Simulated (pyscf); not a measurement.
A first-order saddle from PySCF, ωB97X-D3(BJ)/def2-SVP:

```
Al
O 1 1.7001
H 2 0.9575 1 128.14
O 1 1.7044 2 120.60 3 -178.87
H 4 0.9586 1 124.62 2 -15.35
O 1 1.8507 2 119.44 3 -39.10
H 6 0.9674 1 119.10 2 -139.78
H 6 1.2412 7 115.60 1 78.39
H 8 1.0578 6 143.14 7 -122.00
```

Surface: singlet, charge 0. Lowest wavenumbers (cm⁻¹): 1239i, 164, 215, 225, 270.

Question: What reaction is this the transition state of?

Answer: `[OH][Al]([OH])[OH]` + `[H][H]` ⇌ `[OH2]` + `[OH][AlH][OH]`, a four-centre exchange read from left to right: Al–O, H–H broken and H–O, Al–H formed. At ωB97M-D3(BJ)/def2-TZVP it lies +23.6 kcal/mol from the left side and -4.1 kcal/mol from the right (each side as separated species at their lowest minima found). On the product side the descent ends in an adduct with a Al–O contact, 22.1 kcal/mol under the separated species and 17.1 kcal/mol under the saddle at ωB97X-D3(BJ)/def2-TZVP. At ωB97M-D3(BJ) the saddle lies under the separated products, which points to a path from their complex (located at ωB97X-D3(BJ) alone), and parting the products costs more than the saddle. What is counted as broken (Al–O) persists as a longer contact in the product adduct; parting that adduct is a step of its own. At the saddle there is also a short Al–H contact that neither side keeps. This is the saddle that the search found; another between the same sides may lie lower.
